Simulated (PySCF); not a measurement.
A GIAO shielding run with PySCF 2.14 (density fitting, non-relativistic, gas phase) on `C/N=C(\C)CS`, C4H9NS:

```
$ OMP_NUM_THREADS=1 python probes_run.py task.json out

{"job": {"kind": "nmr", "xc": "PBE0", "basis": "pcSseg-1"}, "charge": 0, "multiplicity": 1}
C      1.894265     0.751563    -0.290299
N      0.491729     0.821577    -0.022869
C     -0.313787    -0.125322    -0.218370
C      0.016404    -1.494647    -0.752384
C     -1.764216     0.082655     0.102094
S     -2.146872     1.773592     0.665401
H      2.297107    -0.263937    -0.351234
H      2.089870     1.264601    -1.234058
H      2.406936     1.300270     0.500267
H      0.473480    -1.405934    -1.737232
H     -0.874458    -2.110710    -0.830000
H      0.729077    -1.988926    -0.092736
H     -2.066316    -0.612114     0.890161
H     -2.372830    -0.119418    -0.782189
H     -0.864803     2.134739     0.625881
```

Hardware: 1 thread of an Arm Neoverse N1, shared host. The job also computes population analyses, field gradients.

**Question.** How large is the calculation?

**Answer.** 56 electrons, 154 basis functions and 815 auxiliary functions.

**Question.** How long does it take, and how much memory does it need?

**Answer.** 30 s of wall time, with 13 SCF cycles and 5 response iterations; peak memory 0.72 GiB. Times on a shared host scatter by some tens of per cent.
